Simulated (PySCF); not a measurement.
Isomers of C3H5ClO, mass 92.003 u with the commonest isotopes. Method used: PySCF 2.14.0, PBE0-D3(BJ)/def2-SVP geometry optimisation, gas phase. One conformer each, none proved a minimum here; rigid rotors.

Question: Order these by rotational constant A, smallest first.
A. `[CH2:1]=[C:2]([Cl:3])[O:4][CH3:5]` with C1–C2–O4–C5 133°
B. `[CH3:1][CH2:2][C:3](=[O:4])[Cl:5]` with C1–C2–C3–O4 0° (propionyl chloride)
C. `[Cl:1][CH2:2][C@@H:3]1[CH2:4][O:5]1` with Cl1–C2–C3–C4 -92°
D. `[CH3:1][O:2]/[CH:3]=[CH:4]\[Cl:5]` with C1–O2–C3–C4 0°

Answer: A (5354 MHz), D (7541 MHz), B (8867 MHz), C (13238 MHz).

Question: Order these by rotational constant B, smallest first.
A. `[Cl:1][CH2:2][C@@H:3]1[CH2:4][O:5]1` with Cl1–C2–C3–C4 -92°
B. `[CH2:1]=[C:2]([Cl:3])[O:4][CH3:5]` with C1–C2–O4–C5 133°
C. `[CH3:1][CH2:2][C:3](=[O:4])[Cl:5]` with C1–C2–C3–O4 0° (propionyl chloride)
D. `[CH3:1][O:2]/[CH:3]=[CH:4]\[Cl:5]` with C1–O2–C3–C4 0°

Answer: A (2038 MHz), C (2387 MHz), D (2740 MHz), B (3700 MHz).

Question: Order these by rotational constant C, smallest first.
A. `[CH2:1]=[C:2]([Cl:3])[O:4][CH3:5]` with C1–C2–O4–C5 133°
B. `[Cl:1][CH2:2][C@@H:3]1[CH2:4][O:5]1` with Cl1–C2–C3–C4 -92° (alpha-epichlorohydrin)
C. `[CH3:1][O:2]/[CH:3]=[CH:4]\[Cl:5]` with C1–O2–C3–C4 0°

Answer: B (1896 MHz), C (2036 MHz), A (2305 MHz).

```json
{"SMILES": "CO/C=C\\Cl", "point group": "Cs", "Ia (u·Å²)": "67.02", "Ib (u·Å²)": "184.45", "Ic (u·Å²)": "248.24", "κ": "-0.74", "μa (D)": "0.64", "μb (D)": "0.07", "μc (D)": "0.01"}
{"SMILES": "ClC[C@@H]1CO1", "point group": "C1", "Ia (u·Å²)": "38.18", "Ib (u·Å²)": "248.00", "Ic (u·Å²)": "266.53", "κ": "-0.98", "μa (D)": "0.23", "μb (D)": "0.42", "μc (D)": "0.07"}
{"SMILES": "C=C(Cl)OC", "point group": "C1", "Ia (u·Å²)": "94.39", "Ib (u·Å²)": "136.60", "Ic (u·Å²)": "219.23", "κ": "-0.09", "μa (D)": "1.12", "μb (D)": "0.34", "μc (D)": "0.83"}
{"SMILES": "CCC(=O)Cl", "point group": "Cs", "Ia (u·Å²)": "57.00", "Ib (u·Å²)": "211.71", "Ic (u·Å²)": "262.46", "κ": "-0.87", "μa (D)": "1.79", "μb (D)": "2.08", "μc (D)": "0.00"}
```

Run times: 4 timed runs behind this (PBE0-D3(BJ)/def2-SVP geometry optimisation; inputs of 10 atoms) took 16 to 48 s of wall time each, on one thread of Arm Neoverse V1 or Arm Neoverse V2 (where recorded). Some hosts were shared with other jobs.
